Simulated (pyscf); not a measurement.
H₃C–CH₂–AlH–NH₂ → H₃C–Al(CH₃)–NH₂, a concerted two-bond exchange (singlet surface; C–C, Al–H broken, Al–C, C–H formed). PySCF, gas phase, ωB97X-D3(BJ)/def2-SVP geometries. MP2 and CC: frozen core, UHF for open shells. ΔMP2 is the change of the MP2 total energy from the triple- to the quadruple-zeta basis. Energies in kcal/mol from the reactant's lowest minimum found.

Small-basis levels: PySCF, no dispersion term, spherical d functions. AM1 to PM7: differences of heats of formation from MOPAC, which are fitted to 298 K values and so differ in kind from electronic energies by zero-point and thermal terms. Cost: rough CPU time at the saddle relative to B3LYP/6-31G*, from one job on a shared machine.

```tsv
level	barrier	reaction energy	cost
HF/6-31G*	78.2	-11.0	0.07
MP2/6-31G*	91.3	-11.7	0.09
BP86/6-31G*	76.0	-12.3	2
B3LYP/LANL2DZ	77.2	-17.5	0.8
B3LYP/6-31G*	78.6	-12.3	1
M06-2X/6-31G*	83.2	-13.5	2
B3LYP/6-311+G**	76.5	-14.7	2
PBE/def2-SVP	77.7	-12.8	2
B3LYP/def2-SVP	79.1	-12.7	1
AM1	___	-2.7	–
PM3	71.6	-29.6	–
PM6	___	-30.6	–
CCSD(T)/def2-TZVPP + ΔMP2(QZVPP)	___	-14.9	–
```

**Question.** What belongs in the gaps?

**Answer.** 
- AM1, barrier: 88.9
- PM6, barrier: 96.3
- CCSD(T)/def2-TZVPP + ΔMP2(QZVPP), barrier: 80.7

Against the last row the barrier runs from -9.1 (PM3) to +15.6 kcal/mol (PM6). CCSD(T)/def2-TZVPP + ΔMP2(QZVPP) has limits of its own. The same reactants have a lower exit, to H₂N–AlH₂ + H₂C=CH₂ (barrier +41.4 kcal/mol at ωB97M-D3(BJ)/def2-TZVP, against +80.7 kcal/mol here). One saddle was located; it need not be the lowest between these sides. The CCSD(T) − MP2 part came from the unnamed code, without density fitting, on the same reference.
